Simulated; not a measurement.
A nudged elastic band was laid between two geometries of C₃H₆S (10 atoms, charge 0, multiplicity 1).

Level of theory: RKS PBE-D4/cc-pVDZ.

- movable images: 5
- climbing image: yes
- spring: 5.0 eV/Å²
- optimiser: quadratic models (default)
- start path: through a guess of the saddle point
- force threshold: 0.03 eV/Å
- iteration limit: 60
- end points: relaxed

First end point:

```xyz
10
Properties=species:S:1:pos:R:3
C -0.556 1.047 0.048
C -0.207 -0.409 0.411
C 0.954 -0.914 -0.390
S 0.937 -2.172 -1.439
H -0.885 1.120 -1.008
H -1.375 1.422 0.693
H 0.317 1.719 0.181
H -1.079 -1.078 0.266
H 0.082 -0.450 1.487
H 1.895 -0.336 -0.248
```

Last end point:

```xyz
10
Properties=species:S:1:pos:R:3
C -0.444 1.089 0.169
C -0.271 -0.432 0.340
C 0.783 -0.977 -0.575
S 2.157 -1.746 -0.125
H -0.691 1.357 -0.879
H -1.263 1.460 0.816
H 0.486 1.624 0.447
H -1.233 -0.932 0.079
H -0.026 -0.693 1.388
H 0.586 -0.803 -1.658
```

Question: Which bonds break or form, and what moves?

Answer: No bond is made or broken. The dihedral H9–C2–C3–S4 goes from 123 to -4°. The two ends are copies of one structure, up to a mirror image or an exchange of like atoms.

Question: Give the energies along the band, and the barrier.

Answer: The run converged. The highest image is number 2 of 0 to 6, 0.059 eV above the ends, which have the same energy within 2 meV. The profile has 2 maxima (images 2, 5) with wells between them (image 3): this band takes more than one step, which may be the mechanism or a detour left from its start path. A structure lower than the last end lies on the path between it and the top, so the climb from that side starts below the end, which may itself be a saddle point or a shallow side well. A vibrational analysis at the climbing image gives one clearly imaginary mode, 130i cm⁻¹: a first-order saddle point.

| image | path coordinate (Å) | energy (eV) | dihedral H9–C2–C3–S4 (°) |
| --- | --- | --- | --- |
| 0 | 0.00 | 0.000 | 123 |
| 1 | 0.73 | 0.027 | 151 |
| 2 | 1.46 | 0.059 | 176 |
| 3 | 2.60 | -0.032 | -141 |
| 4 | 3.74 | 0.001 | -95 |
| 5 | 4.89 | 0.050 | -47 |
| 6 | 6.03 | 0.000 | -4 |

Question: What is the geometry of the highest image?

Answer: 
```xyz
10
Properties=species:S:1:pos:R:3
C -0.589 1.018 -0.029
C -0.140 -0.355 0.504
C 0.965 -0.971 -0.319
S 0.862 -1.346 -1.911
H -0.912 0.929 -1.085
H -1.434 1.410 0.571
H 0.239 1.754 0.016
H -1.010 -1.049 0.477
H 0.183 -0.275 1.562
H 1.919 -1.167 0.218
```

Run time: 5 min on 1 thread of Arm Neoverse V1, on a shared host, peak memory 0.13 GiB.
